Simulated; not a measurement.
Two isomers of C3H6N2O: A = `CN(C=N)C=O`, B = `CN=C(O)C=N`.

Program: an electronic-structure code. Geometries: PBE0-D4/def2-TZVP. ΔE: electronic, gas phase. CBS: MP2 limit from def2 TZ/QZ plus the TZ coupled-cluster correction, frozen cores. DFT in def2-TZVPP. B3LYP here is the variant with VWN-RPA as its local correlation; programs differ in this. One conformer a species, not always the lowest.

(1) Which is lower in electronic energy at CCSD(T)/CBS, and by how much? (Estimate.)

(2) Give E(B) − E(A) in kcal/mol with PBE0-D4, HF/def2-TZVPP, ωB97M-V, B3LYP-D4, B3LYP, MP2/def2-TZVPP, CCSD(T)/def2-TZVPP. (An estimate is asked.)

Largest T1 diagnostic: 0.015.

Results:

(1) Computed: A, by 15.1 kcal/mol.

(2) Computed: PBE0-D4 18.0, HF/def2-TZVPP 17.2, ωB97M-V 16.3, B3LYP-D4 17.7, B3LYP 17.4, MP2/def2-TZVPP 17.1, CCSD(T)/def2-TZVPP 15.5. None reverses the order clearly.

Wall times of runs on species here: CCSD(T)/def2-TZVPP single point (2 runs), 3.7 to 4.6 min each. They ran on 4 threads of AMD EPYC 7R43 or Arm Neoverse V1. Shared hosts; development build.
